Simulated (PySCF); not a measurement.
Gas-phase reaction: 2 ethylsilane + C₄H₈ (1-butene) ⇌ 2 (CH₃)₃Si + 2 CH₃

Computed with PySCF (xtb for GFN2) and rigid-rotor harmonic-oscillator thermochemistry at 1 bar. S°(298 K) at PBE0/def2-TZVP differs from the NASA 1993 table for C₄H₈ (1-butene) (-15 J/mol/K); whether the harmonic model or the table's entry is off was not settled. † marks an energy on the PBE0/def2-TZVP geometry and frequencies; other levels use their own. 6-31G* has spherical d functions here. Open shells (unrestricted): (CH₃)₃Si (multiplicity 2), CH₃ (multiplicity 2); the rest are closed-shell singlets. GFN2 has no spin-polarisation term. B3LYP is the form with VWN-RPA correlation. (CH₃)₃Si: computed as isolated molecules; such fragments, hydroxides, amides, oligomers or adducts are transient or little studied in the gas. The harmonic model lacks anharmonicity and excited electronic states, which grow with temperature; levels with a mode under 35 cm⁻¹ are left out. Internal rotation in ethylsilane, C₄H₈ (1-butene), (CH₃)₃Si is treated as a harmonic vibration of one conformer, which makes the entropy rough.

ΔH° and ΔS° at 298 K: B3LYP/6-31G* 420 kJ, 179 J/K; B3LYP/def2-TZVP† 391 kJ, 175 J/K; GFN2-xTB 848 kJ, 186 J/K; HF/6-31G* 264 kJ, 182 J/K.

With the heat capacities included, give log10 K (1 bar) at 600, 800, 1000, 1800, 2500 K from B3LYP/6-31G*, B3LYP/def2-TZVP†, GFN2-xTB, HF/6-31G*.


| T (K) | B3LYP/6-31G* | B3LYP/def2-TZVP† | GFN2-xTB | HF/6-31G* |
|---|---|---|---|---|
| 600 | -26.8 | -24.5 | -63.8 | -13.0 |
| 800 | -17.5 | -15.7 | -45.2 | -7.0 |
| 1000 | -11.9 | -10.5 | -34.1 | -3.4 |
| 1800 | -2.0 | -1.4 | -14.5 | 2.9 |
| 2500 | 1.3 | 1.7 | -7.8 | 5.0 |
